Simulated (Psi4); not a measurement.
**NO2 (nitrogen dioxide): UB3LYP/pcseg-1 (sweep point 2)**

What is the vertical ionisation energy of NO2 (nitrogen dioxide) at UB3LYP/pcseg-1 (sweep point 2)? 

The results are computed with Psi4 1.11.

## (1) The structure to begin with

NO2 has 3 atoms, charge 0, and is taken as a doublet. SMILES: `[O]N=O`. The shape is that of a GFN2-xTB optimisation.

Bond lengths: O1–N2 1.181 Å, N2–O3 1.181 Å. Angles: O1–N2–O3 137.9°.

## (2) A single-point energy at UB3LYP/pcseg-1 (sweep point 2)

no2.py reads:

```python
import psi4

psi4.set_memory(1600000000)
psi4.set_num_threads(1)
psi4.set_output_file('no2.out', False)

molecule = psi4.geometry("""
0 2
O      0.201690    -1.092400    -0.004860
N     -0.247880    -0.008390    -0.136210
O      0.046180     1.100790     0.141070
symmetry c1
""")

options = {'reference': 'uks', 'puream': True, 'scf_type': 'pk', 'dft_radial_points': 99, 'dft_spherical_points': 590, 'maxiter': 150}
psi4.set_options(options)

result, w = psi4.energy("b3lyp/pcseg-1", molecule=molecule, return_wfn=True)
print(f'total energy {result:.8f} hartree = {result * 27.211386:.5f} eV')
```

On the command line:

```console
python no2.py
```

no2.out, shortened:

```text
[...]
  Running in c1 symmetry.
[...]
  Nuclear repulsion =   65.567001235854448
[...]
  Multiplicity = 2
[...]
  Nalpha       = 12
  Nbeta        = 11
[...]
    Number of basis functions: 42
[...]
   @UKS iter   1:  -204.95682101691719   -9.87968e-02   1.15237e-02 ADIIS/DIIS
[...]
   @UKS iter   9:  -205.03810434850286   -2.69699e-09   3.05111e-07 DIIS
[...]
   @S^2 Observed:                7.529579594E-01
[...]
    Orbital Energies [Eh]
    ---------------------
    Alpha Occupied:
       1A    -19.238864     2A    -19.238755     3A    -14.563486
       4A     -1.311335     5A     -1.168009     6A     -0.683082
       7A     -0.596170     8A     -0.587119     9A     -0.585028
      10A     -0.397174    11A     -0.391707    12A     -0.281312
    Alpha Virtual:
      13A     -0.089728    14A      0.199958    15A      0.353465
      16A      0.541671    17A      0.557670    18A      0.579276
      19A      0.616789    20A      0.698370    21A      0.765815
      22A      0.794711    23A      0.818779    24A      0.854318
      25A      0.868858    26A      1.545537    27A      1.566207
[...]
  @UKS Final Energy:  -205.03810434850286
   => Energetics <=
    Nuclear Repulsion Energy =             65.5670012358544483
    One-Electron Energy =                -409.7106120271752161
    Two-Electron Energy =                 158.4921211785668334
    DFT Exchange-Correlation Energy =     -19.3866147357489105
    Empirical Dispersion Energy =           0.0000000000000000
    VV10 Nonlocal Energy =                  0.0000000000000000
    Total Energy =                       -205.0381043485028556
[...]
 Multipole Moments:
 ------------------------------------------------------------------------------------
     Multipole            Electronic (a.u.)      Nuclear  (a.u.)        Total (a.u.)
 ------------------------------------------------------------------------------------
 L = 1.  Multiply by 2.5417464519 to convert [e a0] to [Debye]
 Dipole X            :         -0.1184493            0.0020984           -0.1163509
 Dipole Y            :         -0.0028883            0.0000625           -0.0028258
 Dipole Z            :          0.0000000            0.0000000            0.0000000
 Magnitude           :                                                    0.1163852
[...]
```

On the terminal:

```text
total energy -205.03810435 hartree = -5579.37100 eV
```

Run time: 7.5 s. Hardware: 1 thread of Intel Xeon Platinum 8175M at 2.50GHz (Skylake/Cascade Lake), shared host; peak memory 0.4 GiB.

## (3) The singlet cation, same level

no2.py reads:

```python
import psi4

psi4.set_memory('1600 MB')
psi4.set_num_threads(1)
psi4.set_output_file('psi4.out', False)

molecule = psi4.geometry("""
1 1
O      0.201690    -1.092400    -0.004860
N     -0.247880    -0.008390    -0.136210
O      0.046180     1.100790     0.141070
units angstrom
symmetry c1
""")

options = {'basis': 'pcseg-1', 'puream': True, 'scf_type': 'pk', 'dft_radial_points': 99, 'dft_spherical_points': 590}
psi4.set_options(options)

energy_value = psi4.energy("b3lyp")
print('E =', round(energy_value, 9))
```

On the command line:

```console
python no2.py
```

psi4.out, shortened:

```text
[...]
  Running in c1 symmetry.
[...]
  Nuclear repulsion =   65.567001235854448
[...]
  Multiplicity = 1
[...]
  Nalpha       = 11
  Nbeta        = 11
[...]
    Number of basis functions: 42
[...]
   @RKS iter   1:  -204.51595397247536    3.42070e-01   1.24070e-02 DIIS/ADIIS
[...]
   @RKS iter   8:  -204.61914510708220   -6.94746e-09   6.70923e-07 DIIS
[...]
    Orbital Energies [Eh]
    ---------------------
    Doubly Occupied:
       1A    -19.659556     2A    -19.659445     3A    -14.988289
       4A     -1.694871     5A     -1.553628     6A     -1.039691
       7A     -0.957407     8A     -0.955463     9A     -0.945913
      10A     -0.758456    11A     -0.748059
[...]
  @RKS Final Energy:  -204.61914510708220
   => Energetics <=
    Nuclear Repulsion Energy =             65.5670012358544483
    One-Electron Energy =                -400.8036085056472757
    Two-Electron Energy =                 149.6089239410885625
    DFT Exchange-Correlation Energy =     -18.9914617783779356
    Empirical Dispersion Energy =           0.0000000000000000
    VV10 Nonlocal Energy =                  0.0000000000000000
    Total Energy =                       -204.6191451070822040
[...]
 Multipole Moments:
 ------------------------------------------------------------------------------------
     Multipole            Electronic (a.u.)      Nuclear  (a.u.)        Total (a.u.)
 ------------------------------------------------------------------------------------
 L = 1.  Multiply by 2.5417464519 to convert [e a0] to [Debye]
 Dipole X            :         -0.2106055            0.0020984           -0.2085071
 Dipole Y            :         -0.0058429            0.0000625           -0.0057804
 Dipole Z            :          0.0000000            0.0000000            0.0000000
 Magnitude           :                                                    0.2085872
[...]
```

On the terminal:

```text
E = -204.619145107
```

It took 5.1 s on 1 thread of Intel Xeon Platinum 8175M at 2.50GHz (Skylake/Cascade Lake), shared host; peak memory 0.4 GiB.

## (4) What came out

At UB3LYP/pcseg-1 (sweep point 2):

```
                                          quantity          value
                         doublet NO2: total energy  -205.03810 Eh
                        doublet NO2: dipole moment         0.30 D
   doublet NO2: HOMO energy (highest over α and β)       -7.65 eV
    doublet NO2: LUMO energy (lowest over α and β)       -3.69 eV
                                 doublet NO2: ⟨S²⟩          0.753
                      singlet cation: total energy  -204.61915 Eh
                       singlet cation: HOMO energy      -20.36 eV
                       singlet cation: LUMO energy      -15.14 eV
                     singlet cation: HOMO–LUMO gap        5.21 eV
vertical ionisation energy (to the singlet cation)      11.400 eV
```

What this shows: The vertical ionisation energy comes to 11.40 eV (263 kcal/mol). Only the singlet of the ionised species was computed; a triplet could lie lower.
